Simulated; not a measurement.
**Molecular dynamics of BClH$_{2}$O**

Input:

```yaml
crystal:
  periodic: [false, false, false]
  atoms:
    - { symbol: B, position_ang: [-0.00131, -0.035337, 0.009894] }
    - { symbol: O, position_ang: [0.019958, -0.117523, 1.345559] }
    - { symbol: H, position_ang: [-0.858428, -0.160415, 1.74138] }
    - { symbol: Cl, position_ang: [1.534034, 0.049231, -0.838144] }
    - { symbol: H, position_ang: [-1.023453, -0.017356, -0.626589] }
basis:
  gaussian: { orbitals: def2-SVP }
hamiltonian:
  xc: cam_b3lyp
md:
  timestep: 0.25
  n_steps: 150
  ensemble: nvt_langevin
  temperature: 2000.0
  initial_velocities: maxwell_boltzmann
  seed: 398914
  friction: 0.01
```

Launched with:

```bash
$ dft run input.yaml --threads 1 --pin off --max-ram 2048MiB --backend cpu --events-out ev --progress --plain --runs-dir out
```

It starts from a relaxed structure.

Output, in part (one step line in 3, the closing report, with atoms numbered from 0):

```
md step     0: t =     0.00 fs  T =  1600.0 K  F+E_penalty+E_count = -15274.13973428 eV  E_kin = 1.034080 eV  (23 SCF iters)
md step     3: t =     0.75 fs  T =  1561.9 K  F+E_penalty+E_count = -15274.10846990 eV  E_kin = 1.009467 eV  (25 SCF iters)
md step     6: t =     1.50 fs  T =  1501.2 K  F+E_penalty+E_count = -15274.05841277 eV  E_kin = 0.970256 eV  (25 SCF iters)
md step     9: t =     2.25 fs  T =  1528.6 K  F+E_penalty+E_count = -15274.04699906 eV  E_kin = 0.987940 eV  (25 SCF iters)
md step    12: t =     3.00 fs  T =  1498.8 K  F+E_penalty+E_count = -15274.04751196 eV  E_kin = 0.968681 eV  (25 SCF iters)
md step    15: t =     3.75 fs  T =  1682.3 K  F+E_penalty+E_count = -15274.01530860 eV  E_kin = 1.087252 eV  (25 SCF iters)
md step    18: t =     4.50 fs  T =  1453.7 K  F+E_penalty+E_count = -15273.93845251 eV  E_kin = 0.939503 eV  (24 SCF iters)
md step    21: t =     5.25 fs  T =  1353.8 K  F+E_penalty+E_count = -15273.87261635 eV  E_kin = 0.874975 eV  (23 SCF iters)
md step    24: t =     6.00 fs  T =  1214.0 K  F+E_penalty+E_count = -15273.84388450 eV  E_kin = 0.784629 eV  (22 SCF iters)
md step    27: t =     6.75 fs  T =  1357.0 K  F+E_penalty+E_count = -15273.83966442 eV  E_kin = 0.877031 eV  (23 SCF iters)
md step    30: t =     7.50 fs  T =  1364.3 K  F+E_penalty+E_count = -15273.84480651 eV  E_kin = 0.881775 eV  (23 SCF iters)
md step    33: t =     8.25 fs  T =  1412.2 K  F+E_penalty+E_count = -15273.83804975 eV  E_kin = 0.912679 eV  (28 SCF iters)
md step    36: t =     9.00 fs  T =  1269.4 K  F+E_penalty+E_count = -15273.82220065 eV  E_kin = 0.820401 eV  (27 SCF iters)
md step    39: t =     9.75 fs  T =  1276.8 K  F+E_penalty+E_count = -15273.80931635 eV  E_kin = 0.825164 eV  (22 SCF iters)
md step    42: t =    10.50 fs  T =  1122.4 K  F+E_penalty+E_count = -15273.80965111 eV  E_kin = 0.725397 eV  (22 SCF iters)
md step    45: t =    11.25 fs  T =  1082.1 K  F+E_penalty+E_count = -15273.82074224 eV  E_kin = 0.699385 eV  (22 SCF iters)
md step    48: t =    12.00 fs  T =  1060.5 K  F+E_penalty+E_count = -15273.82698140 eV  E_kin = 0.685399 eV  (22 SCF iters)
md step    51: t =    12.75 fs  T =  1043.7 K  F+E_penalty+E_count = -15273.81765967 eV  E_kin = 0.674523 eV  (27 SCF iters)
md step    54: t =    13.50 fs  T =  1123.5 K  F+E_penalty+E_count = -15273.79064474 eV  E_kin = 0.726098 eV  (27 SCF iters)
md step    57: t =    14.25 fs  T =   960.2 K  F+E_penalty+E_count = -15273.76750784 eV  E_kin = 0.620606 eV  (23 SCF iters)
md step    60: t =    15.00 fs  T =   942.9 K  F+E_penalty+E_count = -15273.76070118 eV  E_kin = 0.609378 eV  (22 SCF iters)
md step    63: t =    15.75 fs  T =  1124.9 K  F+E_penalty+E_count = -15273.76843733 eV  E_kin = 0.727035 eV  (22 SCF iters)
md step    66: t =    16.50 fs  T =  1048.0 K  F+E_penalty+E_count = -15273.78672528 eV  E_kin = 0.677345 eV  (27 SCF iters)
md step    69: t =    17.25 fs  T =  1072.6 K  F+E_penalty+E_count = -15273.80291182 eV  E_kin = 0.693217 eV  (27 SCF iters)
md step    72: t =    18.00 fs  T =  1129.1 K  F+E_penalty+E_count = -15273.80055892 eV  E_kin = 0.729714 eV  (27 SCF iters)
md step    75: t =    18.75 fs  T =  1176.0 K  F+E_penalty+E_count = -15273.78956203 eV  E_kin = 0.760079 eV  (27 SCF iters)
md step    78: t =    19.50 fs  T =  1147.6 K  F+E_penalty+E_count = -15273.79990438 eV  E_kin = 0.741719 eV  (24 SCF iters)
md step    81: t =    20.25 fs  T =  1084.2 K  F+E_penalty+E_count = -15273.81588894 eV  E_kin = 0.700688 eV  (27 SCF iters)
md step    84: t =    21.00 fs  T =  1067.4 K  F+E_penalty+E_count = -15273.80732297 eV  E_kin = 0.689838 eV  (27 SCF iters)
md step    87: t =    21.75 fs  T =  1155.2 K  F+E_penalty+E_count = -15273.78443940 eV  E_kin = 0.746628 eV  (27 SCF iters)
md step    90: t =    22.50 fs  T =  1321.1 K  F+E_penalty+E_count = -15273.76029289 eV  E_kin = 0.853803 eV  (27 SCF iters)
md step    93: t =    23.25 fs  T =  1477.8 K  F+E_penalty+E_count = -15273.74557349 eV  E_kin = 0.955100 eV  (28 SCF iters)
md step    96: t =    24.00 fs  T =  1442.4 K  F+E_penalty+E_count = -15273.73744709 eV  E_kin = 0.932230 eV  (24 SCF iters)
md step    99: t =    24.75 fs  T =  1411.7 K  F+E_penalty+E_count = -15273.73290125 eV  E_kin = 0.912355 eV  (27 SCF iters)
md step   102: t =    25.50 fs  T =  1342.4 K  F+E_penalty+E_count = -15273.73932358 eV  E_kin = 0.867562 eV  (27 SCF iters)
md step   105: t =    26.25 fs  T =  1537.1 K  F+E_penalty+E_count = -15273.73994979 eV  E_kin = 0.993438 eV  (27 SCF iters)
md step   108: t =    27.00 fs  T =  1463.7 K  F+E_penalty+E_count = -15273.72574628 eV  E_kin = 0.945967 eV  (27 SCF iters)
md step   111: t =    27.75 fs  T =  1439.7 K  F+E_penalty+E_count = -15273.70915403 eV  E_kin = 0.930465 eV  (27 SCF iters)
md step   114: t =    28.50 fs  T =  1524.5 K  F+E_penalty+E_count = -15273.70875457 eV  E_kin = 0.985310 eV  (24 SCF iters)
md step   117: t =    29.25 fs  T =  1483.2 K  F+E_penalty+E_count = -15273.71844366 eV  E_kin = 0.958573 eV  (27 SCF iters)
md step   120: t =    30.00 fs  T =  1427.1 K  F+E_penalty+E_count = -15273.69739994 eV  E_kin = 0.922305 eV  (27 SCF iters)
md step   123: t =    30.75 fs  T =  1227.8 K  F+E_penalty+E_count = -15273.65405847 eV  E_kin = 0.793516 eV  (27 SCF iters)
md step   126: t =    31.50 fs  T =  1269.9 K  F+E_penalty+E_count = -15273.61448871 eV  E_kin = 0.820761 eV  (27 SCF iters)
md step   129: t =    32.25 fs  T =  1306.0 K  F+E_penalty+E_count = -15273.58288466 eV  E_kin = 0.844087 eV  (27 SCF iters)
md step   132: t =    33.00 fs  T =  1151.9 K  F+E_penalty+E_count = -15273.55876549 eV  E_kin = 0.744461 eV  (25 SCF iters)
md step   135: t =    33.75 fs  T =  1050.4 K  F+E_penalty+E_count = -15273.53035213 eV  E_kin = 0.678852 eV  (22 SCF iters)
md step   138: t =    34.50 fs  T =   804.8 K  F+E_penalty+E_count = -15273.51103711 eV  E_kin = 0.520148 eV  (22 SCF iters)
md step   141: t =    35.25 fs  T =   889.5 K  F+E_penalty+E_count = -15273.49513877 eV  E_kin = 0.574864 eV  (27 SCF iters)
md step   144: t =    36.00 fs  T =   831.7 K  F+E_penalty+E_count = -15273.47600373 eV  E_kin = 0.537524 eV  (28 SCF iters)
md step   147: t =    36.75 fs  T =   769.6 K  F+E_penalty+E_count = -15273.44442307 eV  E_kin = 0.497415 eV  (28 SCF iters)
md step   150: t =    37.50 fs  T =   640.7 K  F+E_penalty+E_count = -15273.42331616 eV  E_kin = 0.414072 eV  (24 SCF iters)
Total energy: -15273.42340380 eV, -561.2879573913 hartree
Atom 0 at     0.158399     0.376981     0.002514 Å, force    -2.135201    -0.355823    -1.944655 eV/Å
Atom 1 at     0.165358     0.288416     1.304331 Å, force     0.775403    -0.912211     1.738532 eV/Å
Atom 2 at     0.030553     1.183414     1.532696 Å, force    -0.947112     1.826644     1.651757 eV/Å
Atom 3 at     1.477052    -0.263166    -0.827682 Å, force     1.514073    -0.776014    -1.467234 eV/Å
Atom 4 at    -0.860222     0.776885    -0.576477 Å, force     0.792838     0.217404     0.021600 eV/Å
Dipole moment:    -0.110421     0.348809     0.128710 e Å
```

The run went to its last step. The mean temperature of the second half is 39 % below the set value. A run of 0.037 ps of so small a system gives no equilibrium averages.

The same pairs are bonded in the first frame and the last. Pairs count as bonded within 1.25 times the sum of covalent radii (0.12 Å more for H–H).

Last frame:

```xyz
5
Properties=species:S:1:pos:R:3
B 0.158 0.377 0.003
O 0.165 0.288 1.304
H 0.031 1.183 1.533
Cl 1.477 -0.263 -0.828
H -0.860 0.777 -0.577
```

Run time: 3.1 min on 1 thread of Arm Neoverse V1, with other jobs on the host, peak memory 0.094 GiB.
